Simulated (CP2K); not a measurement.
**HF/STO-3G run of C2H8N2 (1,1-dimethylhydrazine)**

What is the vertical singlet–triplet gap of C2H8N2 (1,1-dimethylhydrazine) at HF/STO-3G? 

The calculation is run with CP2K 2026.2.

### Step 1. The molecule

C2H8N2: 12 atoms, total charge 0, spin state singlet. As SMILES, `CN(C)N`. Geometry: relaxed at PBE0-D4/def2-TZVP. This is a higher conformer, about 14 kJ/mol above the lowest found by a separate search.

Bond lengths: C1–N2 1.445 Å, N2–C3 1.445 Å, N2–N4 1.451 Å, C1–H5 1.093 Å, C1–H6 1.103 Å, C1–H7 1.091 Å, C3–H8 1.091 Å, C3–H9 1.093 Å, C3–H10 1.102 Å, N4–H11 1.018 Å, N4–H12 1.018 Å. Some angles: C1–N2–C3 110.4°, C1–N2–N4 106.9°, C3–N2–N4 106.9°, N2–C1–H5 109.8°, N2–C1–H6 112.4°, N2–C1–H7 109.0°, N2–C3–H8 108.9°, N2–C3–H9 109.8°, N2–C3–H10 112.4°, N2–N4–H11 105.1°.

### Step 2. The energy at HF/STO-3G

Input file calc.inp:

```
&FORCE_EVAL
   METHOD QS
   &DFT
      BASIS_SET_FILE_NAME ./sto_3g.basis
      POTENTIAL_FILE_NAME POTENTIAL
      CHARGE 0
      MULTIPLICITY 1
      # Quickstep
      &QS
         METHOD GAPW
         EPS_DEFAULT 1.0E-10
      &END QS
      &MGRID
         CUTOFF 280
         REL_CUTOFF 50
         NGRIDS 4
      &END MGRID
      # no periodic images
      &POISSON
         PERIODIC NONE
         POISSON_SOLVER MULTIPOLE
      &END POISSON
      &SCF
         SCF_GUESS ATOMIC
         EPS_SCF 1.0E-06
         MAX_SCF 40
         &OT ON
            MINIMIZER CG
            PRECONDITIONER FULL_SINGLE_INVERSE
         &END OT
         &OUTER_SCF
            EPS_SCF 1.0E-06
            MAX_SCF 5
         &END OUTER_SCF
      &END SCF
      # exchange and correlation
      &XC
         &XC_FUNCTIONAL NONE
         &END XC_FUNCTIONAL
         # exact exchange
         &HF
            FRACTION 1
            &SCREENING
               EPS_SCHWARZ 1.0E-10
               SCREEN_ON_INITIAL_P F
            &END SCREENING
            &INTERACTION_POTENTIAL
               POTENTIAL_TYPE COULOMB
            &END INTERACTION_POTENTIAL
            &MEMORY
               MAX_MEMORY 1050
            &END MEMORY
         &END HF
      &END XC
      # extra output
      &PRINT
         &MOMENTS
            PERIODIC F
            REFERENCE COM
            MAX_MOMENT 1
         &END MOMENTS
         &MO_CUBES
            NLUMO 3
            NHOMO -1
            WRITE_CUBE F
         &END MO_CUBES
         &LOWDIN ON
         &END LOWDIN
         &HIRSHFELD OFF
         &END HIRSHFELD
      &END PRINT
   &END DFT
   # structure
   &SUBSYS
      # vacuum box
      &CELL
         ABC [angstrom] 9.9 11 10.3
         PERIODIC NONE
      &END CELL
      &COORD
         UNIT bohr
         C     -1.0387825     1.9389913    -1.1157888
         N      0.4807274    -0.2893171    -0.6928492
         C      1.7884368    -0.1098687     1.6971063
         N     -1.2499971    -2.4077567    -0.4964500
         H     -2.0005964     1.7956745    -2.9389588
         H     -2.4765239     2.2117355     0.3671738
         H      0.1958134     3.5892702    -1.1794537
         H      3.0435173     1.5255570     1.6524332
         H      2.9501459    -1.7936524     1.9880297
         H      0.4781007     0.0716395     3.3066050
         H     -2.0440034    -2.5708023    -2.2401569
         H     -0.1268384    -3.9614518    -0.3476718
      &END COORD
      &TOPOLOGY
         &CENTER_COORDINATES
         &END CENTER_COORDINATES
      &END TOPOLOGY
      &KIND C
         BASIS_SET STO-3G
         POTENTIAL ALL
         LEBEDEV_GRID 194
         RADIAL_GRID 100
      &END KIND
      &KIND N
         BASIS_SET STO-3G
         POTENTIAL ALL
         LEBEDEV_GRID 194
         RADIAL_GRID 100
      &END KIND
      &KIND H
         BASIS_SET STO-3G
         POTENTIAL ALL
         LEBEDEV_GRID 194
         RADIAL_GRID 100
      &END KIND
   &END SUBSYS
&END FORCE_EVAL

&GLOBAL
   PROJECT calc
   RUN_TYPE ENERGY
   PRINT_LEVEL MEDIUM
&END GLOBAL
```

Command:

```sh
OMP_NUM_THREADS=1 cp2k.psmp -i calc.inp > calc.out 2>&1
```

What it wrote:

```text
CP2K| version string:                                       CP2K version 2026.2
[...]
 GLOBAL| Method name                                                        CP2K
[...]
 GLOBAL| Run type                                                         ENERGY
[...]
 DFT| Spin restricted Kohn-Sham (RKS) calculation                            RKS
 DFT| Multiplicity                                                             1
[...]
 DFT| Charge                                                                   0
[...]
 QS| Method:                                                                GAPW
[...]
 QS| Density cutoff [a.u.]:                                                140.0
[...]
 QS| Relative density cutoff [a.u.]:                                        25.0
[...]
                             - Atoms:                                         12
[...]
                             - Spherical basis functions:                     28
[...]
 Number of electrons:                                                         34
[...]
     1 OT CG       0.80E-01    0.6     0.77313979      -172.9184356101 -1.73E+02
[...]
    14 OT CG       0.42E-01    0.2     0.00000069      -186.9064951534 -7.51E-11
  *** SCF run converged in    14 steps ***
[...]
  Overlap energy of the core charge distribution:               0.00000496105853
  Self energy of the core charge distribution:               -165.10843839542676
  Core Hamiltonian energy:                                    -23.28244856947738
  Hartree energy:                                              63.59684442753468
  Exchange-correlation energy:                                  0.00000000000000
  Hartree-Fock Exchange energy:                               -26.56455885519390
[...]
                     Mulliken Population Analysis
 #  Atom  Element  Kind  Atomic population                           Net charge
       1     C        1          6.085162                             -0.085162
       2     N        2          7.201747                             -0.201747
       3     C        1          6.085106                             -0.085106
       4     N        2          7.323950                             -0.323950
       5     H        3          0.937196                              0.062804
       6     H        3          0.941005                              0.058995
       7     H        3          0.932640                              0.067360
       8     H        3          0.932577                              0.067423
       9     H        3          0.937192                              0.062808
      10     H        3          0.940926                              0.059074
      11     H        3          0.841171                              0.158829
      12     H        3          0.841329                              0.158671
[...]
  Dipole moment [Debye]
    X=  0.2606296E+00 Y=  0.2751349E-01 Z= -0.2519490E+00  Total=      0.3635424
[...]
 HOMO - LUMO gap [eV] :   22.598092
 ENERGY| Total FORCE_EVAL ( QS ) energy [hartree]           -186.906495153444894
[...]
```

Wall time 23 s (1 thread of Arm Neoverse V2, shared host); peak memory 0.57 GiB.

### Step 3. The triplet, same level

Input file calc.inp:

```
&GLOBAL
  PROJECT_NAME calc
  RUN_TYPE ENERGY
  PRINT_LEVEL MEDIUM
&END

&FORCE_EVAL
  METHOD Quickstep
  &DFT
    BASIS_SET_FILE_NAME ./sto_3g.basis
    POTENTIAL_FILE_NAME POTENTIAL
    CHARGE 0
    MULTIPLICITY 3
    LSD T
    &QS
      METHOD GAPW
      EPS_DEFAULT 1.0E-10
    &END
    &MGRID
      CUTOFF 280
      REL_CUTOFF 50
      NGRIDS 4
    &END
    &POISSON
      PERIODIC NONE
      POISSON_SOLVER MULTIPOLE
    &END
    &SCF
      SCF_GUESS ATOMIC
      EPS_SCF 1.0E-07
      MAX_SCF 80
      ADDED_MOS 3
      &DIAGONALIZATION
        ALGORITHM STANDARD
      &END
      &MIXING
        METHOD DIRECT_P_MIXING
        ALPHA 0.4
      &END
    &END
    &XC
      &XC_FUNCTIONAL NONE
      &END
      &HF
        FRACTION 1
        &SCREENING
          EPS_SCHWARZ 1.0E-10
          SCREEN_ON_INITIAL_P F
        &END
        &INTERACTION_POTENTIAL
          POTENTIAL_TYPE COULOMB
        &END
        &MEMORY
          MAX_MEMORY 1050
        &END
      &END
    &END
    &PRINT
      &MOMENTS
        PERIODIC F
        REFERENCE COM
        MAX_MOMENT 1
      &END
      &MO ON
        ENERGIES T
        OCCUPATION_NUMBERS T
        NDIGITS 6
        &EACH
          QS_SCF 0
        &END
        ADD_LAST NUMERIC
      &END
      &LOWDIN ON
      &END
      &HIRSHFELD OFF
      &END
    &END
  &END
  &SUBSYS
    &CELL
      ABC [angstrom] 9.9 11 10.3
      PERIODIC NONE
    &END
    &COORD
      C     -0.549700     1.026070    -0.590450
      N      0.254390    -0.153100    -0.366640
      C      0.946400    -0.058140     0.898070
      N     -0.661470    -1.274130    -0.262710
      H     -1.058670     0.950230    -1.555230
      H     -1.310520     1.170400     0.194300
      H      0.103620     1.899360    -0.624140
      H      1.610560     0.807290     0.874430
      H      1.561150    -0.949160     1.052020
      H      0.253000     0.037910     1.749780
      H     -1.081640    -1.360410    -1.185440
      H     -0.067120    -2.096310    -0.183980
    &END
    &TOPOLOGY
      &CENTER_COORDINATES
      &END
    &END
    &KIND C
      BASIS_SET STO-3G
      POTENTIAL ALL
      LEBEDEV_GRID 194
      RADIAL_GRID 100
    &END
    &KIND N
      BASIS_SET STO-3G
      POTENTIAL ALL
      LEBEDEV_GRID 194
      RADIAL_GRID 100
    &END
    &KIND H
      BASIS_SET STO-3G
      POTENTIAL ALL
      LEBEDEV_GRID 194
      RADIAL_GRID 100
    &END
  &END
&END
```

Command:

```sh
OMP_NUM_THREADS=1 cp2k.psmp -i calc.inp -o calc.out
```

What it wrote (excerpt; [...] marks lines left out):

```text
CP2K| version string:                                       CP2K version 2026.2
[...]
 GLOBAL| Method name                                                        CP2K
[...]
 GLOBAL| Run type                                                         ENERGY
[...]
 DFT| Spin unrestricted (spin-polarized) Kohn-Sham calculation               UKS
 DFT| Multiplicity                                                             3
[...]
 DFT| Charge                                                                   0
[...]
 QS| Method:                                                                GAPW
[...]
 QS| Density cutoff [a.u.]:                                                140.0
[...]
 QS| Relative density cutoff [a.u.]:                                        25.0
[...]
                             - Atoms:                                         12
[...]
                             - Spherical basis functions:                     28
[...]
 Number of electrons:                                                         18
[...]
     1 P_Mix/Diag. 0.40E+00    0.6     0.64106486      -186.2912118005 -1.86E+02
[...]
    31 DIIS/Diag.  0.17E-06    0.4     0.00000009      -186.5790297797 -2.84E-13
  *** SCF run converged in    31 steps ***
[...]
  Overlap energy of the core charge distribution:               0.00000496105797
  Self energy of the core charge distribution:               -165.10843839542676
  Core Hamiltonian energy:                                    -22.46339516614703
  Hartree energy:                                              63.15742600597543
  Exchange-correlation energy:                                  0.00000000000000
  Hartree-Fock Exchange energy:                               -26.65086572016014
[...]
  Ideal and single determinant S**2 :                    2.000000       2.017654
[...]
                     Mulliken Population Analysis
 #  Atom  Element  Kind  Atomic population (alpha,beta) Net charge  Spin moment
       1     C        1         2.988552     3.107833    -0.096385    -0.119281
       2     N        2         4.135636     2.972800    -0.108435     1.162836
[...]
 ENERGY| Total FORCE_EVAL ( QS ) energy [hartree]           -186.579029779709515
[...]
```

Run time: 13 s. Hardware: 1 thread of Arm Neoverse V2, shared host; peak memory 0.6 GiB.

### Step 4. Summary of results

Level: HF/STO-3G.

| quantity | value |
| --- | --- |
| singlet: total energy | -186.90650 Eh |
| singlet: dipole moment | 0.36 D |
| singlet: HOMO energy | -7.17 eV |
| singlet: LUMO energy | 15.42 eV |
| singlet: HOMO–LUMO gap | 22.60 eV |
| triplet: total energy | -186.57903 Eh |
| triplet: dipole moment | 0.61 D |
| triplet: ⟨S²⟩ | 2.018 |
| vertical energy of the triplet above the singlet | 8.911 eV |

At this shape the triplet lies 8.91 eV (860 kJ/mol) above the singlet. In a minimal basis such a difference can be off by several eV, whatever the method.
